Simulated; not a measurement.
# Smallest direct gap on the k points sampled of antiferromagnetic (type II) rock-salt NiO at several levels of theory

No measured gap is given here.

```tsv
level (code)	value (eV)	cell (Å³/atom)
LDA	0.62	9.06
BLYP	1.22	9.06
PBE	1.14	9.06
PBEsol	0.90	9.06
RPBE	1.23	9.06
rVV10	1.23	9.39
r²SCAN-D4	2.60	8.95
B3LYP (VWN-RPA form)	4.87	9.06
dielectric-dependent PBE hybrid	2.23	9.06
HSE06	5.04	9.06
r²SCANh	4.39	9.01
Hartree–Fock	14.93	9.06
```

At these levels the smallest gap is indirect and lower: LDA 0.41, BLYP 0.96, PBE 0.94, PBEsol 0.72, RPBE 1.03, rVV10 1.01, r²SCAN-D4 2.37, B3LYP (VWN-RPA form) 4.40, dielectric-dependent PBE hybrid 1.98, HSE06 4.54, r²SCANh 4.02, Hartree–Fock 14.27 eV. Computed values are for a static lattice. Spin-polarised runs: LDA (opposed moments), BLYP (opposed moments), PBE (opposed moments), PBEsol (opposed moments), RPBE (opposed moments), rVV10 (opposed moments), r²SCAN-D4 (opposed moments), B3LYP (VWN-RPA form) (opposed moments), dielectric-dependent PBE hybrid (opposed moments), HSE06 (opposed moments), r²SCANh (opposed moments), Hartree–Fock (opposed moments). The dielectric-dependent PBE hybrid took an exact-exchange fraction of 0.058 (1/ε∞ as computed). That ε∞ is far above NiO's measured one, so the fraction is too small, and the gap at this level is much lower than a realistic ε∞ would give. Values are at the measured cell; rVV10 at the level's own relaxed cell; r²SCAN-D4 at the level's own relaxed cell; r²SCANh at the level's own equilibrium cell. Cutoffs and k meshes differ between the levels. The program's density-functional and Hartree–Fock values are scalar-relativistic unless marked +SOC, with PAW data made under PBE.

The program is an electronic-structure code.
